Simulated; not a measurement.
A nudged elastic band was laid between two geometries of C$_{3}$H$_{2}$ClFO (8 atoms, charge 0, multiplicity 1).

Computed with RKS PBE0-D4/def2-SVP.

```json
{"movable images": "5", "climbing image": "yes", "spring": "5.0 eV/Å²", "optimiser": "quadratic models (default)", "start path": "through a guess of the saddle point", "force threshold": "0.03 eV/Å", "iteration limit": "60", "end points": "relaxed"}
```

First end point:

```xyz
8
Properties=species:S:1:pos:R:3
O -0.048 -1.141 1.260
C -0.521 -0.396 0.199
C 0.289 -0.035 -0.984
F 0.858 -0.460 -2.079
C 0.043 0.957 -0.175
Cl 0.175 2.583 0.258
H 0.899 -0.979 1.355
H -1.602 -0.587 0.111
```

Last end point:

```xyz
8
Properties=species:S:1:pos:R:3
O -0.058 -1.903 1.681
C -0.513 0.094 -0.369
C 0.216 0.375 -1.523
F 0.644 -0.064 -2.653
C 0.122 1.340 -0.617
Cl 0.421 2.868 -0.013
H -0.221 -1.358 2.457
H -0.519 -1.408 0.981
```

(1) What changes between the two ends?

(2) Give the energies along the band, and the barrier.

(3) What is the geometry of the highest image?

The band took 26 iterations and of the order of 5 core-minutes.

Results:

(1) Bonds broken: O1–C2, C2–H8. Bonds formed: O1–H8. C3H2ClFO becomes C3ClF + H2O.

(2) It converged. The highest image is number 3 of 0 to 6, 2.95 eV above the first end and 1.22 eV above the last; the last end lies 1.73 eV above the first. Neighbouring images differ by up to 2.5 eV, so the band resolves the path poorly. A vibrational analysis at the climbing image gives one clearly imaginary mode, 1363i cm⁻¹: a first-order saddle point. The orbitals stay closed-shell, which can raise the energy where a bond breaks towards radicals; this wasn't checked here.

```
image  path coordinate (Å)  energy (eV)  O1–C2 (Å)  C2–H8 (Å)  O1–H8 (Å)
    0                 0.00         0.00       1.38       1.10       2.01
    1                 0.68         0.09       1.39       1.10       2.05
    2                 1.36         0.45       1.44       1.08       1.87
    3                 2.04         2.95       1.95       1.17       1.37
    4                 2.70         1.83       2.48       1.78       0.99
    5                 3.36         1.74       2.78       2.02       0.97
    6                 4.02         1.73       2.90       2.02       0.97
```

(3) 
```xyz
8
Properties=species:S:1:pos:R:3
O 0.109 -1.410 1.153
C -0.639 -0.158 -0.142
C 0.245 0.075 -1.214
F 0.753 -0.388 -2.301
C 0.106 1.055 -0.342
Cl 0.418 2.592 0.240
H 0.160 -0.861 1.950
H -1.060 -0.962 0.600
```

Run time: 2.5 min on 2 threads of Intel(R) Xeon(R) 6975P-C (Granite Rapids), on a shared host, peak memory 0.24 GiB.
